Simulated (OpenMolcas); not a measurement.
**One shape, several levels: C4H6 (2-butyne)**

Aim: a comparison of 6 runs (B3LYP/6-31G*, B3LYP/cc-pVDZ, M06-2X/cc-pVDZ, r2SCAN/cc-pVDZ, MP2/cc-pVDZ, CCSD(T)/cc-pVDZ) of C4H6 (2-butyne). 

The results are computed with OpenMolcas 26.06.

## (1) The molecule

C4H6: 10 atoms, total charge 0, spin state singlet. SMILES: `CC#CC`. Geometry: relaxed at PBE0-D4/def2-TZVP.

Bond lengths: C1–C2 1.451 Å, C2–C3 1.202 Å, C3–C4 1.451 Å, C1–H5 1.093 Å, C1–H6 1.093 Å, C1–H7 1.093 Å, C4–H8 1.093 Å, C4–H9 1.093 Å, C4–H10 1.093 Å. Some angles: C1–C2–C3 180.0°, C2–C3–C4 180.0°, C2–C1–H5 111.1°, C2–C1–H6 111.1°, C2–C1–H7 111.1°, C3–C4–H8 111.1°, C3–C4–H9 111.1°, C3–C4–H10 111.1°, H5–C1–H6 107.8°, H5–C1–H7 107.8°.

## (2) Energy and forces at B3LYP/6-31G(d) (spherical functions) (run 1)

mol.input

```
* C4H6 Kohn-Sham DFT
>>> EXPORT MOLCAS_PRINT=2
&GATEWAY
BasLib=$CurrDir
Coord
10
bohr
C     -1.86780530     2.28902525    -2.49084800
C     -0.53649325     0.66329387    -0.72867839
C      0.56653989    -0.68313599     0.73037915
C      1.89936373    -2.30830046     2.49198184
H     -2.93965796     1.17767732    -3.86297814
H     -3.19609379     3.52509511    -1.50384405
H     -0.55047722     3.48597778    -3.53870114
H      3.93629952    -2.25860066     2.15353189
H      1.56885063    -1.71813899     4.44369098
H      1.27651000    -4.26945823     2.31113505
Basis=6-31Gs
Group=NoSym
&SEWARD
GridInput
Grid=UltraFine
End of Grid
&SCF
KSDFT=B3LYP
Thresholds=1e-10 1e-07 1e-07 1e-05
PrOrbitals=1
&ALASKA
```

The basis set 6-31G* is read from a file made from the Basis Set Exchange's data (not shown).

On the command line:

```sh
export MOLCAS_MEM=1860
pymolcas mol.input > mol.log
```

Log:

```text
--- Start Module: gateway ---
[...]
--- Stop Module: gateway /rc=_RC_ALL_IS_WELL_ ---
[...]
      Basis functions           68
[...]
--- Start Module: scf ---
[...]
       Convergence after  12 Iterations
[...]
::    Total KS-DFT energy                            -155.9752958725
[...]
      Total spin, S                                     0.0000000000
[...]
      Total electronic charge=   30.000000
      Total            charge=   -0.000000
[...]
      Dipole Moment (debye):
      Origin of the operator (angstrom)=    0.0082   -0.0052    0.0004
                   X=  7.3546E-04               Y=  3.0188E-04               Z= -2.8610E-04           Total=  8.4492E-04
      Quadrupole Moment (debye*angstrom):
[...]
--- Stop Module: scf /rc=_RC_ALL_IS_WELL_ ---
[...]
--- Start Module: alaska ---
[...]
 *              Molecular gradients               *
 **************************************************
  Irreducible representation: a
 ------------------------------------------------------------------------------------------
                              X                       Y                       Z
 ------------------------------------------------------------------------------------------
  C1                1.06792286910951E-03   -1.20052396936554E-03    1.34559411162893E-03
  C2                3.70002906913891E-03   -4.53380064111375E-03    4.91441664847247E-03
  C3               -3.72653600948913E-03    4.52479469848655E-03   -4.91622069902764E-03
  C4               -9.59841805793005E-04    1.25422194620661E-03   -1.36140064014345E-03
  H5                1.78939852165527E-03    5.50242674069112E-04    2.31333626688723E-03
  H6                2.08681417064449E-03   -2.11758289362063E-03   -3.67370986256610E-04
  H7               -9.50701402981258E-04   -2.08119207551949E-03    1.96939630099813E-03
  H8               -2.92110074608098E-03    6.53779575986696E-04   -3.74494138829062E-04
[...]
--- Stop Module: alaska /rc=_RC_ALL_IS_WELL_ ---
[...]
```

Run time: 22 s. Hardware: 1 thread of Arm Neoverse V2, shared host; peak memory 0.41 GiB.

## (3) Energy and gradient at B3LYP/cc-pVDZ (run 2)

mol.inp

```
&GATEWAY
BasLib=$CurrDir
Coord
10
angstrom
C       -0.988400       1.211300      -1.318100
C       -0.283900       0.351000      -0.385600
C        0.299800      -0.361500       0.386500
C        1.005100      -1.221500       1.318700
H       -1.555600       0.623200      -2.044200
H       -1.691300       1.865400      -0.795800
H       -0.291300       1.844700      -1.872600
H        2.083000      -1.195200       1.139600
H        0.830200      -0.909200       2.351500
H        0.675500      -2.259300       1.223000
Basis=cc-pVDZ
Group=NoSym
&SEWARD
GridInput
Grid=UltraFine
End of Grid
&SCF
KSDFT=B3LYP
Thresholds=1e-10 1e-07 1e-07 1e-05
PrOrbitals=1 2
&ALASKA
```

The basis set cc-pVDZ is read from a file made from the Basis Set Exchange's data (not shown).

On the command line:

```sh
export MOLCAS_MEM=1860
pymolcas mol.inp > mol.log
```

Log:

```text
--- Start Module: gateway ---
[...]
--- Stop Module: gateway /rc=_RC_ALL_IS_WELL_ ---
[...]
      Basis functions           86
[...]
--- Start Module: scf ---
[...]
       Convergence after  12 Iterations
[...]
::    Total KS-DFT energy                            -155.9835771029
[...]
      Total spin, S                                     0.0000000000
[...]
      Total electronic charge=   30.000000
      Total            charge=   -0.000000
[...]
      Dipole Moment (debye):
      Origin of the operator (angstrom)=    0.0082   -0.0052    0.0004
                   X=  7.6784E-04               Y=  3.1771E-04               Z= -3.0099E-04           Total=  8.8381E-04
      Quadrupole Moment (debye*angstrom):
[...]
--- Stop Module: scf /rc=_RC_ALL_IS_WELL_ ---
[...]
--- Start Module: alaska ---
[...]
 *              Molecular gradients               *
 **************************************************
  Irreducible representation: a
 ------------------------------------------------------------------------------------------
                              X                       Y                       Z
 ------------------------------------------------------------------------------------------
  C1               -3.03303657714693E-04    4.72631493061648E-04   -4.68770746561376E-04
  C2                8.29226026531282E-03   -1.01372764321077E-02    1.09878017250153E-02
  C3               -8.31778039894626E-03    1.01288820847918E-02   -1.09898980472281E-02
  C4                4.13001047537609E-04   -4.16890777358070E-04    4.51990388721235E-04
  H5                3.60617150872411E-03    2.75989196124526E-03    4.63082587699404E-03
  H6                4.37188594065985E-03   -4.20274696020861E-03   -2.36479189712346E-03
  H7               -3.50626798306930E-03   -4.09397864787131E-03    3.69623092403160E-03
  H8               -6.50451585559209E-03    3.84865635996740E-04    4.36002934413648E-04
[...]
--- Stop Module: alaska /rc=_RC_ALL_IS_WELL_ ---
[...]
```

Run time: 32 s. Hardware: 1 thread of Arm Neoverse V2, shared host; peak memory 0.47 GiB.

Runs 3 to 5 aren't shown in full; the table further down has their settings and results.

## (4) A single-point energy at CCSD(T)/cc-pVDZ (run 6)

test.inp

```
* C4H6 CCSD(T)

&GATEWAY
  BasLib = $CurrDir
  Coord
  10
  bohr
  C     -1.86780530     2.28902525    -2.49084800
  C     -0.53649325     0.66329387    -0.72867839
  C      0.56653989    -0.68313599     0.73037915
  C      1.89936373    -2.30830046     2.49198184
  H     -2.93965796     1.17767732    -3.86297814
  H     -3.19609379     3.52509511    -1.50384405
  H     -0.55047722     3.48597778    -3.53870114
  H      3.93629952    -2.25860066     2.15353189
  H      1.56885063    -1.71813899     4.44369098
  H      1.27651000    -4.26945823     2.31113505
  Basis = cc-pVDZ
  Group = NoSym

&SEWARD

&SCF
  Thresholds = 1e-10 1e-07 1e-07 1e-05
  PrOrbitals = 0

&RASSCF
  FileOrb = $Project.ScfOrb
  Spin = 1
  Nactel = 0 0 0
  Inactive = 15
  Ras2 = 0
  OutOrbitals = Canonical
  OrbListing = Few

&MOTRA
  JobIph
  Frozen = 4

&CCSDT
  CCT
  Triples = 2
  Iterations = 80
  Accuracy = 1e-08
  Extrapolation = 5 4
```

The basis set cc-pVDZ is read from a file made from the Basis Set Exchange's data (not shown).

On the command line:

```sh
export MOLCAS_MEM=1860
pymolcas test.inp > test.log
```

Log:

```text
--- Start Module: gateway ---
[...]
--- Stop Module: gateway /rc=_RC_ALL_IS_WELL_ ---
[...]
      Basis functions           86
[...]
       Convergence after  12 Iterations
[...]
::    Total SCF energy                               -154.9208719077
[...]
      Total spin, S                                     0.0000000000
[...]
      Number of active orbitals                  0
[...]
      Spin quantum number                      0.0
[...]
      Active orbitals                            0
[...]
      Number of CSFs                             1
[...]
      Number of root(s) required                 1
[...]
      Convergence after  4 iterations
[...]
      Natural orbitals and occupation numbers for root  1
      ************************************************************************************************************************
      *                                                    Final results                                                     *
      ************************************************************************************************************************
[...]
::    RASSCF root number  1 Total energy:   -154.92087191
[...]
      Total electronic charge=   30.000000
      Total            charge=   -0.000000
[...]
      Dipole Moment (debye):
      Origin of the operator (angstrom)=    0.0082   -0.0052    0.0004
                   X=  8.5227E-04               Y=  3.5257E-04               Z= -3.2236E-04           Total=  9.7704E-04
      Quadrupole Moment (debye*angstrom):
[...]
--- Start Module: motra ---
[...]
      *** WARNING: Default frozen orbitals is overwritten by user input.
      *** Default values:   4
[...]
--- Stop Module: motra /rc=_RC_ALL_IS_WELL_ ---
[...]
--- Start Module: ccsdt ---
[...]
      Convergence after                    14  Iterations
      Total energy (diff) :    -155.49944509      -0.00000000
[...]
 METHOD                       : CCSD+T(CCSD)+<T3(1)WT1> = CCSD(T)
[...]
       CCSD     =      -155.4994450898523
[...]
--- Stop Module: ccsdt /rc=_RC_ALL_IS_WELL_ ---
[...]
```

Run time: 44 s. Hardware: 1 thread of Arm Neoverse V2, shared host; peak memory 0.47 GiB.

## (5) Overview of the runs

```csv
run,level,task,integration grid,energy (Eh),dipole moment (D) of the reference,HOMO energy (eV),LUMO energy (eV),wall time
1,B3LYP/6-31G* (spherical functions),gradient,UltraFine,-155.975296,0.00,-6.54,1.93,22 s
2,B3LYP/cc-pVDZ,gradient,UltraFine,-155.983577,0.00,-6.70,1.71,32 s
3,M06-2X/cc-pVDZ,gradient,UltraFine,-155.906332,0.00,-8.21,2.88,43 s
4,r2SCAN/cc-pVDZ,gradient,UltraFine,-155.879478,0.00,-5.97,1.20,42 s
5,MP2/cc-pVDZ,energy,–,-155.457947,0.00,-9.76,5.26,5.1 s
6,CCSD(T)/cc-pVDZ,energy,–,-155.519893,0.00,-9.76,5.26,44 s
```

## (6) What came out

```
                                          quantity          value
                               run 6: total energy  -155.51989 Eh
         run 6: dipole moment (mean-field density)         0.00 D
        run 6: HOMO energy (Hartree–Fock orbitals)       -9.76 eV
        run 6: LUMO energy (Hartree–Fock orbitals)        5.26 eV
      run 6: HOMO–LUMO gap (Hartree–Fock orbitals)       15.02 eV
run 6: correlation energy (4 core orbitals frozen)     -599.0 mEh
                             run 6: (T) correction     -20.45 mEh
```

**Reading.** Over runs 1, 2, 3, 4 the HOMO–LUMO gap runs from 7.17 eV (r2SCAN/cc-pVDZ) to 11.09 eV (M06-2X/cc-pVDZ). Totals of different functionals can't be ranked against each other. All runs together took 3.1 min, the longest 44 s.
